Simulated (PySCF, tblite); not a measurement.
# C₃H₄NO+, a complex of two parts: NMR shifts, interaction energy, infrared bands, spin-spin couplings and core binding energies, part 3 of 3

tblite 0.8.0 and PySCF 2.14.0. Atoms count from 0, parts from 1. The steps go on from the part before.

## 9. Core-electron binding energies: SCAN, X2C

Job settings and geometry (Å):

```
{"job": {"kind": "xps", "holes": 3}, "charge": 1, "multiplicity": 1, "parts": [{"atoms": "0-6", "charge": 1, "multiplicity": 1}, {"atoms": "7-8", "charge": 0, "multiplicity": 1}]}
C     -0.893856     0.383066     0.717428
C      0.017384    -0.047677    -0.302034
N      0.747451    -0.391935    -1.115470
H     -0.986017    -0.408352     1.477427
H     -1.877460     0.580069     0.263976
H     -0.507448     1.303151     1.182592
H      1.420287    -0.716234    -1.869788
C      2.558847    -1.274452    -3.145470
O      3.268041    -1.626011    -3.937518
```

With the program's defaults for keys left out, this is: delta-SCF UKS SCAN, pcX-2 on the ionised atom, pcseg-1 elsewhere, spin-free X2C.

Output:

```text
ground state, core basis on atom 1 (C), 121 functions
  cycle   1  E = -246.29946222  |g| = 5.67e-01
  cycle   2  E = -245.84612348  |g| = 1.62e+00
  cycle   3  E = -246.36237931  |g| = 1.56e-01
  cycle   4  E = -246.36643886  |g| = 8.08e-02
  cycle   5  E = -246.36727960  |g| = 4.91e-02
  cycle   6  E = -246.36784817  |g| = 7.01e-03
  cycle   7  E = -246.36785949  |g| = 1.14e-03
  cycle   8  E = -246.36785895  |g| = 4.70e-04
  E(ground) = -246.38043190 Eh
hole in C 1s of atom 1
  cycle   1  E = -234.78318035  |g| = 1.49e+00
  cycle   2  E = -228.11552361  |g| = 2.80e+00
  cycle   3  E = -226.64608422  |g| = 2.43e+00
  cycle   4  E = -235.13026095  |g| = 6.16e-01
  cycle   5  E = -234.78894515  |g| = 1.06e+00
  cycle   6  E = -235.30916593  |g| = 1.34e-01
  cycle   7  E = -235.31403286  |g| = 1.04e-01
  cycle   8  E = -235.31732008  |g| = 7.00e-02
  cycle   9  E = -235.31958361  |g| = 3.38e-02
  cycle  10  E = -235.32021021  |g| = 6.04e-03
  cycle  11  E = -235.32025207  |g| = 2.88e-03
  cycle  12  E = -235.32027534  |g| = 1.70e-03
  cycle  13  E = -235.32028586  |g| = 6.79e-04
  cycle  14  E = -235.32028778  |g| = 1.33e-04
  E(ion) = -235.33059521 Eh   <S^2> = 0.8287   hole on atom = 1.000   binding energy = 300.681 eV
ground state, core basis on atom 2 (N), 121 functions
  cycle   1  E = -246.37828055  |g| = 7.34e-02
  cycle   2  E = -246.37801361  |g| = 4.04e-02
  cycle   3  E = -246.37737608  |g| = 6.75e-02
  cycle   4  E = -246.37834946  |g| = 7.07e-03
  cycle   5  E = -246.37836198  |g| = 1.80e-03
  cycle   6  E = -246.37836217  |g| = 4.69e-04
  E(ground) = -246.38767933 Eh
hole in N 1s of atom 2
  cycle   1  E = -230.50157934  |g| = 1.86e+00
  cycle   2  E = -228.93606555  |g| = 2.44e+00
  cycle   3  E = -230.98804513  |g| = 6.19e-01
  cycle   4  E = -231.10818053  |g| = 4.20e-01
  cycle   5  E = -231.16569688  |g| = 2.79e-01
  cycle   6  E = -231.19502918  |g| = 6.47e-02
  cycle   7  E = -231.19640593  |g| = 2.73e-02
  cycle   8  E = -231.19674013  |g| = 7.05e-03
  cycle   9  E = -231.19677475  |g| = 2.63e-03
  cycle  10  E = -231.19678324  |g| = 1.19e-03
  cycle  11  E = -231.19678587  |g| = 2.19e-04
  E(ion) = -231.20536483 Eh   <S^2> = 0.7807   hole on atom = 1.000   binding energy = 413.132 eV
ground state, core basis on atom 7 (C), 121 functions
  cycle   1  E = -246.36631571  |g| = 5.87e-02
  cycle   2  E = -246.36625496  |g| = 2.52e-02
  cycle   3  E = -246.36589359  |g| = 4.78e-02
  cycle   4  E = -246.36638640  |g| = 5.69e-03
  cycle   5  E = -246.36639358  |g| = 1.17e-03
  cycle   6  E = -246.36639371  |g| = 7.97e-04
  cycle   7  E = -246.36639314  |g| = 1.07e-04
  E(ground) = -246.37850243 Eh
hole in C 1s of atom 7
  cycle   1  E = -234.83014455  |g| = 1.46e+00
  cycle   2  E = -228.45282787  |g| = 2.62e+00
  cycle   3  E = -228.32486178  |g| = 2.58e+00
  cycle   4  E = -235.13656090  |g| = 5.65e-01
  cycle   5  E = -235.16994943  |g| = 5.94e-01
  cycle   6  E = -235.28721198  |g| = 2.64e-01
  cycle   7  E = -235.31586503  |g| = 8.87e-02
  cycle   8  E = -234.28076256  |g| = 9.22e-01
  cycle   9  E = -235.29552201  |g| = 1.65e-01
  cycle  10  E = -235.29568992  |g| = 1.61e-01
  cycle  11  E = -235.27267557  |g| = 2.28e-01
  cycle  12  E = -235.32020304  |g| = 3.37e-02
  cycle  13  E = -235.32158599  |g| = 4.82e-03
  cycle  14  E = -235.32162492  |g| = 2.35e-03
  cycle  15  E = -235.32159490  |g| = 6.00e-03
  cycle  16  E = -235.32163842  |g| = 1.21e-03
  cycle  17  E = -235.32164009  |g| = 2.76e-04
  E(ion) = -235.33214977 Eh   <S^2> = 0.8662   hole on atom = 1.000   binding energy = 300.587 eV

== part 1 alone, relaxed ==
ground state, core basis on atom 1 (C), 93 functions
  cycle   1  E = -133.02784942  |g| = 2.87e-01
  cycle   2  E = -133.01665175  |g| = 3.64e-01
  cycle   3  E = -133.04153682  |g| = 1.52e-01
  cycle   4  E = -133.04630588  |g| = 4.67e-02
  cycle   5  E = -133.04684604  |g| = 5.80e-03
  cycle   6  E = -133.04685179  |g| = 1.41e-03
  cycle   7  E = -133.04685234  |g| = 4.48e-04
  E(ground) = -133.05360226 Eh
hole in C 1s of atom 1
  cycle   1  E = -121.43026121  |g| = 1.49e+00
  cycle   2  E = -120.37008397  |g| = 2.03e+00
  cycle   3  E = -121.71079062  |g| = 7.79e-01
  cycle   4  E = -121.85570648  |g| = 4.49e-01
  cycle   5  E = -121.91328773  |g| = 2.71e-01
  cycle   6  E = -121.95887251  |g| = 1.96e-02
  cycle   7  E = -121.95924931  |g| = 1.02e-02
  cycle   8  E = -121.95941105  |g| = 6.23e-03
  cycle   9  E = -121.95952423  |g| = 3.61e-03
  cycle  10  E = -121.95957979  |g| = 1.20e-03
  cycle  11  E = -121.95958328  |g| = 2.63e-04
  E(ion) = -121.96471244 Eh   <S^2> = 0.8307   hole on atom = 1.000   binding energy = 301.744 eV
ground state, core basis on atom 2 (N), 93 functions
  cycle   1  E = -133.05743687  |g| = 7.29e-02
  cycle   2  E = -133.05724108  |g| = 3.50e-02
  cycle   3  E = -133.05665577  |g| = 6.25e-02
  cycle   4  E = -133.05749191  |g| = 6.74e-03
  cycle   5  E = -133.05750485  |g| = 3.47e-04
  E(ground) = -133.06112176 Eh
hole in N 1s of atom 2
  cycle   1  E = -117.14644417  |g| = 1.85e+00
  cycle   2  E = -115.82122483  |g| = 2.32e+00
  cycle   3  E = -117.62987069  |g| = 5.97e-01
  cycle   4  E = -117.75657932  |g| = 3.65e-01
  cycle   5  E = -117.82559597  |g| = 1.29e-01
  cycle   6  E = -117.83184828  |g| = 3.40e-02
  cycle   7  E = -117.83244792  |g| = 6.18e-03
  cycle   8  E = -117.83248379  |g| = 2.23e-03
  cycle   9  E = -117.83249113  |g| = 7.98e-04
  cycle  10  E = -117.83249155  |g| = 3.23e-04
  E(ion) = -117.83571437 Eh   <S^2> = 0.7772   hole on atom = 1.000   binding energy = 414.304 eV

== part 2 alone, relaxed ==
ground state, core basis on atom 0 (C), 59 functions
  cycle   1  E = -113.29470727  |g| = 4.54e-01
  cycle   2  E = -113.00416380  |g| = 1.31e+00
  cycle   3  E = -113.33096525  |g| = 5.29e-02
  cycle   4  E = -113.33161646  |g| = 1.30e-02
  cycle   5  E = -113.33165442  |g| = 1.78e-03
  cycle   6  E = -113.33165613  |g| = 2.15e-04
  E(ground) = -113.33566987 Eh
hole in C 1s of atom 0
  cycle   1  E = -101.97224879  |g| = 1.44e+00
  cycle   2  E = -100.22222333  |g| = 2.39e+00
  cycle   3  E = -101.82677985  |g| = 1.26e+00
  cycle   4  E = -102.44058134  |g| = 8.71e-02
  cycle   5  E = -102.44299622  |g| = 2.07e-02
  cycle   6  E = -102.44340063  |g| = 9.95e-03
  cycle   7  E = -102.44359144  |g| = 6.48e-03
  cycle   8  E = -102.44370343  |g| = 2.00e-03
  cycle   9  E = -102.44370980  |g| = 4.67e-04
  E(ion) = -102.44584902 Eh   <S^2> = 0.8191   hole on atom = 1.000   binding energy = 296.327 eV
```

Wall time 18 s (1 thread of Arm Neoverse V2, shared host); peak memory 0.53 GiB.

Binding energies by hole, beside the orbital energy of the ground state; the difference holds orbital relaxation and, for a density functional, its self-interaction error:

```
     hole  stands for              environment          ΔSCF (eV)  −ε (eV)   ⟨S²⟩
C1s on C1          C1    carbon bonded to C, N             300.68    282.9  0.829
N1s on N2          N2  nitrogen bonded to C, H             413.13    393.9  0.781
C1s on C7          C7       carbon bonded to O  300.59 (doubtful)    281.5  0.866
```

Doubtful: the ion did not converge, its hole moved, or its ⟨S²⟩ is well above 0.75.

What binding changes (parts relaxed alone, same level, their own basis):

```
     hole  alone (eV)  in the cluster  change (eV)
C1s on C1      301.74          300.68        -1.06
N1s on N2      414.30          413.13        -1.17
```

## 10. Side by side

Energies in kcal/mol, with wall time:

| run | counterpoise | BSSE | electrostatic | Pauli | orbital | dispersion | time |
| --- | --- | --- | --- | --- | --- | --- | --- |
| wB97M-D3(BJ)/def2-TZVPD | -10.75 | 0.09 | -10.53 | 16.06 | -15.46 | -0.91 | 42 s |
| PBE0-D3(BJ)/def2-TZVPD | -12.50 | 0.12 | -11.02 | 15.22 | -16.20 | -0.62 | 19 s |

## 11. Summary of results

What follows sums up all 3 parts.

| quantity | value |
| --- | --- |
| binding energy (GFN2-xTB) | -14.59 kcal/mol (rough: tight binding is poor for bare ions) |
| point group | C3v |
| rotational constants (main isotopes) | 154.43, 1.13, 1.13 GHz |
| shieldings of C, H, N, O (PBE0/pcSseg-2, a mean where the table joins atoms) | C7 0.1, C1 65.2, C0 185.4, H6 20.2, H3 28.3, N2 87.5, O8 -83.2 ppm |
| largest proton shift on binding | H6, +4.93 ppm |
| interaction energy, counterpoise (wB97M-D3(BJ)/def2-TZVPD) | -10.75 kcal/mol |
| superposition error | 0.09 kcal/mol |
| binding energy (with deformation) | -9.49 kcal/mol |
| strongest single infrared mode (PBE0-D3(BJ)/def2-SVPD) | 2920 cm⁻¹ |
| largest coupling of the table (B3LYP/pcJ-1) | 1J(C,H) C0–H3, 152.2 Hz (mean over like pairs) |
| C1s binding energies, SCAN/pcX-2 (standing for 1 of 3 atoms) | C1 300.68 eV |
| N1s binding energies, SCAN/pcX-2 | N2 413.13 eV |
| range of the interaction energy over the runs of this table | -12.50 to -10.75 kcal/mol |

In words: At its xTB geometry the search ends with the contact H6···C7 (inside the van der Waals sum, 1.64 Å); 6 starts can't prove it the lowest minimum. A later relaxation moves these distances. The start of the PBE0/def2-SVPD relaxation was shaken at random by about 0.01 Å, so part of the energy gained, and of the first lengths quoted, undoes that. At PBE0/pcSseg-2: The widest tensor belongs to O8: span 740 ppm, with a paramagnetic part of -475 ppm. On binding (GIAO PBE0/pcSseg-2 NMR shielding, non-relativistic, gas phase), H6 moves most among the protons, 4.93 ppm downfield. Of the attraction, orbital 57 %, electrostatic 39 %, dispersion 3 %; Pauli repulsion takes back 16.06 kcal/mol. No mode is imaginary at PBE0-D3(BJ)/def2-SVPD; the softest lies at 71 cm⁻¹. In the run at B3LYP/pcJ-1, the largest coupling of the table is C0–H3 (mean over like pairs), 152.2 Hz, of which the Fermi-contact term gives 150.7 Hz. Binding moves the N1s level of N2 by -1.17 eV. The interaction energy runs from -12.50 (PBE0-D3(BJ)/def2-TZVPD) to -10.75 kcal/mol (wB97M-D3(BJ)/def2-TZVPD).
